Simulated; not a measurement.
The molecule LiF, closed-shell singlet (the spin of the measured ground state).

D_e counts from the fitted minimum to each atom's lowest state at the same level, without counterpoise. The singlet is restricted.

Correlated levels freeze the inner cores; with def2 sets outer-core shells near the valence are correlated too. CBS: X⁻³ extrapolation of the correlation energy, Hartree–Fock from the larger set.

Run with an electronic-structure code (Gaussian basis) for Hartree–Fock, density functionals and correlated methods.

PBE/def2-TZVPP gives 5.930 eV for the bond energy D_e.

### Question
Where do these levels fall relative to PBE: r2SCAN/def2-TZVPP, PBE0/def2-TZVPP, wB97M-V/def2-TZVPP, B2PLYP/def2-TZVPP, CCSD(T)/CBS(aug-cc-pVQZ, aug-cc-pV5Z).

### Answer
r2SCAN/def2-TZVPP -0.174; PBE0/def2-TZVPP -0.309; wB97M-V/def2-TZVPP -0.016; B2PLYP/def2-TZVPP -0.094; CCSD(T)/CBS(aug-cc-pVQZ, aug-cc-pV5Z) 0.064 eV. 1 of 5 lie above PBE; the widest gap is to PBE0/def2-TZVPP.

The program is a quantum-chemistry and plane-wave code.
